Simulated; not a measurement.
Breaking the F1–F2 bond in F2 (multiplicity 1 held). Energies count from the point at 1.396 Å.


Unrestricted levels (U-) break spin symmetry where that is lower. Active spaces are followed from rest. Curves can end on different states.

Frozen-core correlation.

The values were computed with an electronic-structure code (Gaussian orbitals).

Problem. What is the computed energy at R = 5.586 Å (U-B3LYP/cc-pVTZ)?

Solution. 1.65 eV

Problem. What is the computed energy at R = 5.586 Å (FIC-NEVPT4(SD) on CASSCF(14,8)/cc-pVTZ)?

Solution. 1.49 eV

Problem. What energy at R = 5.586 Å does FIC-MRCISD+Q on CASSCF(14,8)/cc-pVTZ give?

Solution. 1.43 eV

Doubts at one or more of the structures used: a spin-contaminated determinant (U-B3LYP/cc-pVTZ).

The program is a code for electronic structure.
